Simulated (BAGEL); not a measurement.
# AlNH3 (SMILES [NH2][AlH]) at FCI/STO-3G (density fitting with qzvpp-jkfit)

What is the energy change on altering one bond length of AlNH3 at FCI/STO-3G (density fitting with qzvpp-jkfit)? 

The results are computed with BAGEL 1.2.2.

## Step 1: Starting point

AlNH3: 5 atoms, total charge 0, spin state doublet. As SMILES, `[NH2][AlH]`. The coordinates come from a PBE0-D4/def2-TZVP relaxation. This is one conformer, not always the lowest.

Bond lengths: N1–Al2 1.774 Å, N1–H3 1.007 Å, N1–H4 1.009 Å, Al2–H5 1.604 Å. Angles: N1–Al2–H5 115.7°, Al2–N1–H3 125.4°, Al2–N1–H4 124.3°, H3–N1–H4 110.2°.

## Step 2: A single-point energy at FCI/STO-3G (density fitting with qzvpp-jkfit)

File input.json:

```json
{ "bagel" : [

{
  "title" : "molecule",
  "basis" : "sto-3g",
  "df_basis" : "qzvpp-jkfit",
  "angstrom" : true,
  "geometry" : [
    { "atom" : "N", "xyz" : [      -0.116600,      -0.660800,       0.175100 ] },
    { "atom" : "Al", "xyz" : [       0.836600,       0.833900,       0.120800 ] },
    { "atom" : "H", "xyz" : [       0.148500,      -1.505300,       0.655500 ] },
    { "atom" : "H", "xyz" : [      -1.010300,      -0.782800,      -0.277400 ] },
    { "atom" : "H", "xyz" : [       0.191800,       2.041400,      -0.715400 ] }
  ]
},

{ "title" : "hf", "charge" : 1 },

{ "title" : "fci", "nstate" : 1, "ncore" : 6, "nspin" : 1 }

]}
```

Run with:

```sh
$ BAGEL_NUM_THREADS=1 BAGEL input.json > input.out
```

The program printed:

```text
* using 1 threads per process

  ===============================================================
  ===============================================================

  *** Geometry ***

  { "atom" : "N", "xyz" : [     -0.220342,     -1.248731,      0.330891 ] },
  { "atom" : "Al", "xyz" : [      1.580945,      1.575843,      0.228279 ] },
  { "atom" : "H", "xyz" : [      0.280624,     -2.844605,      1.238715 ] },
  { "atom" : "H", "xyz" : [     -1.909190,     -1.479278,     -0.524210 ] },
  { "atom" : "H", "xyz" : [      0.362449,      3.857687,     -1.351910 ] },

  Number of auxiliary basis functions:      259

  Since a DF basis is specified, we compute 2- and 3-index integrals:
    o Being stored without compression. Storage requirement is 0.001 GB

  Number of basis functions:       17
  Number of electrons      :       23

    * METHOD: MOLECULE                             0.04

  *** RHF ***

  === Nuclear Repulsion ===
    46.2350920341

      * DIIS with orbital gradients will be used.

  === RHF iteration (sto-3g) ===
      0       -294.24213634          0.02241948           0.00
      1       -294.28721493          0.00842738           0.00
      2       -294.29315156          0.00137621           0.00
      3       -294.29347675          0.00024685           0.00
      4       -294.29348629          0.00003460           0.00
      5       -294.29348647          0.00000559           0.00
      6       -294.29348648          0.00000122           0.00
      7       -294.29348648          0.00000020           0.00
      8       -294.29348648          0.00000003           0.00
      9       -294.29348648          0.00000001           0.00
     10       -294.29348648          0.00000000           0.00
    * SCF iteration converged.

    * Permanent dipole moment:
           (   -1.372732,    -0.840347,    -0.437916) a.u.

    * METHOD: HF                                   0.06

  ---------------------------
        FCI calculation
  ---------------------------

  Performs exactly the same way as Knowles & Handy 1984 CPL

  o alpha-beta strings
      length:           924
  o size of the space
      determinant space:  213444
      spin-adapted space: 104544

  o single displacement lists (alpha)
      length:         16632
  o single displacement lists (beta)
      length:         16170

     guess   0:   closed 11111......          open .....1.....

  === FCI iteration ===

      0  0      -294.42204252     9.28e-04      0.30
      1  0      -294.51470508     4.35e-04      0.29
      2  0      -294.52971026     1.90e-04      0.29
      3  0      -294.53245146     7.52e-05      0.29
      4  0      -294.53288563     3.74e-05      0.29
      5  0      -294.53299978     2.11e-05      0.29
      6  0      -294.53303167     1.03e-05      0.29
      7  0      -294.53303864     4.13e-06      0.29
      8  0      -294.53303964     1.60e-06      0.30
      9  0      -294.53303979     6.47e-07      0.30
     10  0      -294.53303981     2.64e-07      0.30
     11  0      -294.53303982     1.11e-07      0.30
     12  0      -294.53303982     5.13e-08      0.30
     13  0      -294.53303982     2.40e-08      0.29
     14  0      -294.53303982     1.10e-08      0.30
     15  0      -294.53303982     5.09e-09      0.30
     16  0      -294.53303982     2.06e-09      0.29
     17  0      -294.53303982     8.23e-10      0.29
     18  0      -294.53303982     3.42e-10      0.29
     19  0      -294.53303982     1.44e-10      0.29
    ** throwing out 1 trial vectors **
     20  0 *    -294.53303982     6.27e-11      0.27

     * ci vector, state   0, <S^2> = 0.7500
       22222a.....    -0.9595486693
       22a222.....     0.0861825659
       222b2a..a..     0.0601781379
       2.222a....2    -0.0557305379
       222a2a..b..    -0.0509500986

    * METHOD: FCI                                  6.25

  ===============================================================
```

It took 6.6 s on 1 thread of Arm Neoverse V1, shared host; peak memory 0.33 GiB.

## Step 3: The distorted shape

File input.json:

```json
{ "bagel" : [

{
  "title" : "molecule",
  "basis" : "sto-3g",
  "df_basis" : "qzvpp-jkfit",
  "angstrom" : "true",
  "geometry" : [
    { "atom" : "N", "xyz" : [    0.399227,   -1.626775,    0.844043 ] },
    { "atom" : "Al", "xyz" : [    1.352427,   -0.132075,    0.789743 ] },
    { "atom" : "H", "xyz" : [    0.664327,   -2.471275,    1.324443 ] },
    { "atom" : "H", "xyz" : [   -0.494473,   -1.748775,    0.391543 ] },
    { "atom" : "H", "xyz" : [    0.191800,    2.041400,   -0.715400 ] }
  ]
},
{ "title" : "hf", "charge" : 1 },
{ "title" : "fci", "nstate" : 1, "ncore" : 6, "nspin" : 1 }

]}
```

Run with:

```sh
$ BAGEL_NUM_THREADS=1 BAGEL input.json > input.out
```

The program printed:

```text
* using 1 threads per process

  ===============================================================
  ===============================================================

  *** Geometry ***

  { "atom" : "N", "xyz" : [      0.754430,     -3.074159,      1.595010 ] },
  { "atom" : "Al", "xyz" : [      2.555717,     -0.249586,      1.492398 ] },
  { "atom" : "H", "xyz" : [      1.255396,     -4.670033,      2.502835 ] },
  { "atom" : "H", "xyz" : [     -0.934419,     -3.304706,      0.739909 ] },
  { "atom" : "H", "xyz" : [      0.362449,      3.857687,     -1.351910 ] },

  Number of auxiliary basis functions:      259

  Since a DF basis is specified, we compute 2- and 3-index integrals:
    o Being stored without compression. Storage requirement is 0.001 GB

  Number of basis functions:       17
  Number of electrons      :       23

    * METHOD: MOLECULE                             0.04

  *** RHF ***

  === Nuclear Repulsion ===
    43.8913451790

      * DIIS with orbital gradients will be used.

  === RHF iteration (sto-3g) ===
      0       -293.96097181          0.02751523           0.00
      1       -294.02019883          0.01665276           0.00
      2       -294.06880998          0.00280171           0.00
      3       -294.06993151          0.00082994           0.00
      4       -294.07007988          0.00021017           0.00
      5       -294.07008733          0.00003872           0.00
      6       -294.07008769          0.00000743           0.00
      7       -294.07008770          0.00000179           0.00
      8       -294.07008770          0.00000045           0.00
      9       -294.07008770          0.00000023           0.00
     10       -294.07008770          0.00000006           0.00
     11       -294.07008770          0.00000001           0.00
     12       -294.07008770          0.00000000           0.00
    * SCF iteration converged.

    * Permanent dipole moment:
           (   -0.715374,    -1.611918,     0.233787) a.u.

    * METHOD: HF                                   0.07

  ---------------------------
        FCI calculation
  ---------------------------

  Performs exactly the same way as Knowles & Handy 1984 CPL

  o alpha-beta strings
      length:           924
  o size of the space
      determinant space:  213444
      spin-adapted space: 104544

  o single displacement lists (alpha)
      length:         16632
  o single displacement lists (beta)
      length:         16170

     guess   0:   closed 11111......          open .....1.....

  === FCI iteration ===

      0  0      -294.26552891     9.04e-04      0.30
      1  0      -294.39725888     5.72e-04      0.30
      2  0      -294.43450784     2.65e-04      0.29
      3  0      -294.44021472     1.20e-04      0.29
      4  0      -294.44142305     5.03e-05      0.29
      5  0      -294.44166270     2.81e-05      0.29
      6  0      -294.44173876     1.75e-05      0.29
      7  0      -294.44176528     9.83e-06      0.29
      8  0      -294.44177299     5.00e-06      0.29
      9  0      -294.44177526     3.02e-06      0.30
     10  0      -294.44177602     1.71e-06      0.30
     11  0      -294.44177625     7.66e-07      0.30
     12  0      -294.44177629     3.08e-07      0.30
     13  0      -294.44177630     1.36e-07      0.30
     14  0      -294.44177630     5.85e-08      0.30
     15  0      -294.44177630     2.47e-08      0.30
     16  0      -294.44177630     1.02e-08      0.30
     17  0      -294.44177630     4.47e-09      0.30
     18  0      -294.44177630     1.73e-09      0.30
     19  0      -294.44177630     6.81e-10      0.30
    ** throwing out 1 trial vectors **
     20  0      -294.44177630     2.59e-10      0.30
    ** throwing out 1 trial vectors **
     21  0 *    -294.44177630     9.42e-11      0.28

     * ci vector, state   0, <S^2> = 0.7500
       22222a.....     0.7964700855
       2222a2.....     0.5145775932
       2222aba....     0.0877918634
       2222baa....     0.0825141417
       2222.a2....     0.0789298606
       2222a.2....    -0.0684027192
       2222a..2...    -0.0674156311
       2222.a.2...     0.0673924223
       2222aa..b..     0.0583341561
       2222.2a....     0.0510906621
       2.222a....2     0.0500931875

    * METHOD: FCI                                  6.60

  ===============================================================
```

Run time: 6.9 s. Hardware: 1 thread of Arm Neoverse V1, shared host; peak memory 0.33 GiB.

## Step 4: Results

At FCI/STO-3G (density fitting with qzvpp-jkfit), 6 core orbitals frozen:

| quantity | value |
| --- | --- |
| first shape: total energy | -294.53304 Eh |
| distorted shape: total energy | -294.44178 Eh |
| energy change with the Al2–H5 bond stretched from 1.604 to 2.887 Å | 2.483 eV |

**Reading.** With the Al2–H5 bond stretched from 1.604 to 2.887 Å the energy rises by 2.48 eV (57 kcal/mol). The first shape isn't relaxed at this level, so the change isn't measured from a minimum. The minimal basis adds a large error of its own.
